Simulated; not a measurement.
Input file:

```yaml
crystal:
  periodic: [false, false, false]
  atoms:
    - { symbol: Si, position_ang: [0.103816, 0.063583, 0.079587] }
    - { symbol: H, position_ang: [0.409976, -0.045135, 1.493179] }
    - { symbol: H, position_ang: [1.546571, 0.105339, -0.055834] }
    - { symbol: "N", position_ang: [-0.720223, 1.403225, -0.584468] }
    - { symbol: H, position_ang: [-1.727476, 1.413027, -0.708322] }
    - { symbol: H, position_ang: [-0.28899, 2.313455, -0.694402] }
    - { symbol: Cl, position_ang: [-0.815974, -1.670695, -0.584241] }
basis:
  gaussian: { orbitals: def2-SVP }
hamiltonian:
  xc: b3lyp
  dispersion: d4
relax:
  f_tol: 0.03
  max_steps: 50
output:
  orbitals: {}
```

Command:

```bash
$ dft run input.yaml --threads 1 --pin off --max-ram 2048MiB --backend cpu --events-out ev --progress --plain --runs-dir out
```

Hardware: 1 thread of Arm Neoverse V2 (shared host).

**Question.** Roughly how long does this run take, and how much memory?

**Answer.** 31 s, with a peak of 0.14 GiB, for 13 ionic steps.
